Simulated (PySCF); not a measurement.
# Worked example: correlation energy of GaH$_{4}$⁺, singlet

All five atoms lie in one plane.

Geometry: a point of a stretch scan, not a stationary point.

```xyz
5

Ga    0.0000   -0.0021   -0.0550
H     0.0000    1.6745   -0.2124
H     0.0000    0.3804    2.1071
H     0.0000   -1.5228   -0.1977
H     0.0000   -0.3847    2.1071
```

Basis cc-pVDZ; PySCF 2.14.0. Only valence electrons are correlated (noble-gas cores and the filled d shells of p-block atoms frozen), which leaves 6 electrons in 33 orbitals. Prefix R: restricted or restricted open-shell reference. No spin–orbit coupling is included, and no scalar relativity.

Full CI isn't at hand for all of this; RCCSDT(Q) serves as the reference, and is uncertain by about the last step of the cluster series.

```tsv
level	total energy (hartree)
RHF	-1925.213537
RMP2	-1925.292461
RCCSD	-1925.317962
RCCSD(T)	-1925.318968
RCCSDT	-1925.319315
RCCSDT(Q)	-1925.319344
```

Task: What is the correlation energy at RCCSDT(Q), and what share of it do RMP2 and RCCSD(T) recover?

Result: E(corr) = -1925.319344 − (-1925.213537) = -0.105807 hartree = -2.879 eV. RMP2: -0.078924 / -0.105807 = 74.59 %. RCCSD(T): -0.105431 / -0.105807 = 99.64 %.

Task: By how many kcal/mol does RCCSD(T) miss RCCSDT(Q) (1 hartree = 627.509 kcal/mol), and which steps make up the rest?

Result: -1925.318968 − (-1925.319344) = 0.000376 hartree = 0.24 kcal/mol. Steps: RCCSDT − RCCSD(T) = -0.22, RCCSDT(Q) − RCCSDT = -0.02 kcal/mol. That is within 1 kcal/mol of the reference in this basis, which itself misses far more of the correlation at the basis-set limit.

Time and hardware: 9 timed runs behind this (inputs of 5 atoms) needed 0.58 to 16 s of wall time each (median 2.5 s), on one thread of Arm Neoverse V1. Of these: CCSD(T)/cc-pVDZ, 0.58 s; CCSDT(Q)/cc-pVDZ, 8.5 s. Each time covers all that its run computed. The hosts were shared, so the times are rough.
